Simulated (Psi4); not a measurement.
**UHF/aug-pcseg-3 (density fitting, sweep point 4) run of BCl2 (SMILES Cl[B]Cl)**

Aim: the vertical electron affinity of BCl2 at UHF/aug-pcseg-3 (density fitting, sweep point 4), from 2 runs. 

The results are computed with Psi4 1.11.

## 1. The system as given

BCl2: 3 atoms, total charge 0, spin state doublet. SMILES: `Cl[B]Cl`. Geometry: relaxed at PBE0-D4/def2-TZVP.

Bond lengths: Cl1–B2 1.720 Å, B2–Cl3 1.720 Å. Angles: Cl1–B2–Cl3 125.4°.

## 2. A single-point energy at UHF/aug-pcseg-3 (density fitting, sweep point 4)

File calc.py:

```python
import psi4

psi4.set_memory('1600 MB')
psi4.set_num_threads(1)
psi4.core.set_output_file('bcl2.out', False)

molecule = psi4.geometry("""
0 2
Cl     0.371500    -1.525600     0.030000
B     -0.463900    -0.050300    -0.256900
Cl     0.081500     1.511100     0.213700
units angstrom
symmetry c1
""")

psi4.set_options({
    'basis': 'aug-pcseg-3',
    'reference': 'uhf',
    'puream': True,
    'scf_type': 'df',
    'maxiter': 150,
})

e_tot = psi4.energy("scf", molecule=molecule)
print(f'total energy {e_tot:.8f} hartree = {e_tot * 27.211386:.5f} eV')
```

Run with:

```
$ python calc.py
```

bcl2.out, shortened:

```text
[...]
  Running in c1 symmetry.
[...]
  Nuclear repulsion =  102.359078461763858
[...]
  Multiplicity = 2
[...]
  Nalpha       = 20
  Nbeta        = 19
[...]
    Number of basis functions: 263
[...]
   @DF-UHF iter   1:  -943.72286771961990   -3.25813e-01   7.77534e-04 DIIS/ADIIS
[...]
   @DF-UHF iter   8:  -943.74959802836702   -3.85048e-07   7.53952e-07 DIIS
[...]
   @S^2 Observed:                7.560408589E-01
[...]
    Orbital Energies [Eh]
    ---------------------
    Alpha Occupied:
       1A   -104.812752     2A   -104.812744     3A    -10.578969
       4A    -10.578957     5A     -8.046969     6A     -8.046960
       7A     -8.044348     8A     -8.044339     9A     -8.044081
      10A     -8.044072    11A     -7.740045    12A     -1.164296
      13A     -1.124132    14A     -0.700479    15A     -0.598797
      16A     -0.562405    17A     -0.533607    18A     -0.481646
      19A     -0.479075    20A     -0.363307
    Alpha Virtual:
      21A      0.025552    22A      0.025739    23A      0.025821
      24A      0.033332    25A      0.053999    26A      0.068272
[...]
  @DF-UHF Final Energy:  -943.74959802836702
   => Energetics <=
    Nuclear Repulsion Energy =            102.3590784617638576
    One-Electron Energy =               -1507.1320173648691707
    Two-Electron Energy =                 461.0233408747383237
    Total Energy =                       -943.7495980283670178
  UHF NO Occupations:
  HONO-2 :   18  A 1.9993135
  HONO-1 :   19  A 1.9984112
[...]
 Multipole Moments:
 ------------------------------------------------------------------------------------
     Multipole            Electronic (a.u.)      Nuclear  (a.u.)        Total (a.u.)
 ------------------------------------------------------------------------------------
 L = 1.  Multiply by 2.5417464519 to convert [e a0] to [Debye]
 Dipole X            :         -0.4636486            0.4527417           -0.0109069
 Dipole Y            :         -0.0255833            0.0248715           -0.0007118
 Dipole Z            :         -0.0000000           -0.0000000           -0.0000000
 Magnitude           :                                                    0.0109301
[...]
```

Standard output:

```text
total energy -943.74959803 hartree = -25680.73460 eV
```

Wall time 13 s (1 thread of AMD EPYC, shared host); peak memory 0.45 GiB.

## 3. The singlet anion

File run.py:

```python
import psi4

psi4.set_memory('1600 MB')
psi4.set_num_threads(1)
psi4.set_output_file('run.log', False)

mol = psi4.geometry("""
-1 1
Cl     0.371500    -1.525600     0.030000
B     -0.463900    -0.050300    -0.256900
Cl     0.081500     1.511100     0.213700
units angstrom
symmetry c1
""")

psi4.set_options({
    'basis': 'aug-pcseg-3',
    'puream': True,
    'scf_type': 'df',
})

energy_value, wavefunction = psi4.energy("hf", return_wfn=True)
print(f'total energy {energy_value:.8f} hartree = {energy_value * 27.211386:.5f} eV')
```

Run with:

```
$ python run.py
```

run.log, shortened:

```text
[...]
  Running in c1 symmetry.
[...]
  Nuclear repulsion =  102.359078461763858
[...]
  Multiplicity = 1
[...]
  Nalpha       = 20
  Nbeta        = 20
[...]
    Number of basis functions: 263
[...]
   @DF-RHF iter   1:  -943.66670662272236   -2.69651e-01   1.10189e-03 DIIS/ADIIS
[...]
   @DF-RHF iter   8:  -943.72741700276674   -8.01767e-07   5.24448e-07 DIIS
[...]
    Orbital Energies [Eh]
    ---------------------
    Doubly Occupied:
       1A   -104.605441     2A   -104.605434     3A    -10.372930
       4A    -10.372919     5A     -7.839511     6A     -7.839503
       7A     -7.838694     8A     -7.838686     9A     -7.838256
      10A     -7.838249    11A     -7.469156    12A     -0.954290
      13A     -0.917315    14A     -0.476895    15A     -0.383434
      16A     -0.335829    17A     -0.330597    18A     -0.287332
      19A     -0.278114    20A     -0.034696
[...]
  @DF-RHF Final Energy:  -943.72741700276674
   => Energetics <=
    Nuclear Repulsion Energy =            102.3590784617638576
    One-Electron Energy =               -1515.2593266339565616
    Two-Electron Energy =                 469.1728311694259332
    Total Energy =                       -943.7274170027667424
[...]
 Multipole Moments:
 ------------------------------------------------------------------------------------
     Multipole            Electronic (a.u.)      Nuclear  (a.u.)        Total (a.u.)
 ------------------------------------------------------------------------------------
 L = 1.  Multiply by 2.5417464519 to convert [e a0] to [Debye]
 Dipole X            :          1.1941286            0.4527417            1.6468703
 Dipole Y            :          0.0654451            0.0248715            0.0903166
 Dipole Z            :         -0.0000000           -0.0000000           -0.0000000
 Magnitude           :                                                    1.6493450
[...]
```

On the terminal:

```text
total energy -943.72741700 hartree = -25680.13102 eV
```

It took 9.6 s on 1 thread of AMD EPYC, shared host; peak memory 0.45 GiB.

## 4. Results

Level: UHF/aug-pcseg-3 (density fitting, sweep point 4).

| quantity | value |
| --- | --- |
| doublet BCl2: total energy | -943.74960 Eh |
| doublet BCl2: dipole moment | 0.03 D |
| doublet BCl2: HOMO energy (highest over α and β) | -9.89 eV |
| doublet BCl2: LUMO energy (lowest over α and β) | 0.59 eV |
| doublet BCl2: ⟨S²⟩ | 0.756 |
| singlet anion: total energy | -943.72742 Eh |
| singlet anion: HOMO energy | -0.94 eV |
| singlet anion: LUMO energy | 2.92 eV |
| singlet anion: HOMO–LUMO gap (to an unbound level, set by the basis) | 3.86 eV |
| vertical electron affinity (to the singlet anion) | -0.604 eV |

What this shows: The anion lies 0.60 eV (13.9 kcal/mol) above the neutral: the electron isn't bound at this level, and such a value depends on the basis. Hartree–Fock misses the correlation that binds many anions.
